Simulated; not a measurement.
Rock-salt AgF

All values below come from PBE-D3(BJ) (PAW).

Settings: plane-wave cutoff 520 eV, 20×20×20 k mesh, Fermi–Dirac smearing 0.05 eV, no spin polarisation, scalar-relativistic PAW data made under PBE.

Cell (relaxed at this level):

Space group Fm-3m (No. 225); a = b = c = 4.960 Å, α = β = γ = 90.00°

```csv
atom,site,symmetry,x,y,z
Ag,4a,m-3m,0.0000,0.0000,0.0000
F,4b,m-3m,0.5000,0.5000,0.5000
```
(The calculation used a cell of 2 atoms; values per cell refer to that cell.)

```json
{
 "equilibrium_lattice_constant_a": "4.960 Å"
}
```

Static lattice: no zero-point or thermal effects.

Cost on a shared machine: around 21 core-seconds (rough).
